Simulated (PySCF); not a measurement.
Input file for PySCF: R-B3LYP/6-311+G** on PH3 (SMILES P).

```python
from pyscf import gto, scf, dft, mp
from pyscf.data.elements import chemcore

mol = gto.M(
    atom='''
    P    -0.36015277    0.22824267   -0.07538392
    H     0.78130393   -0.17925121    0.66057054
    H     0.36734412    1.17819255   -0.83874835
    H    -0.74946775    1.18355776    0.89774846
    ''',
    basis='6-311+g**',
    charge=0, spin=0, verbose=3, max_memory=1800)
mf = dft.RKS(mol, xc='b3lyp')
mf.conv_tol = 1e-8
mf.max_cycle = 100
mf.kernel()
if not mf.converged:
    mf = mf.newton().run(mf.mo_coeff, mf.mo_occ)
```

Program output:

```
converged SCF energy = -343.173250681182
```

The calculation finished and met its thresholds.

Cost: roughly 2.5 core-seconds.
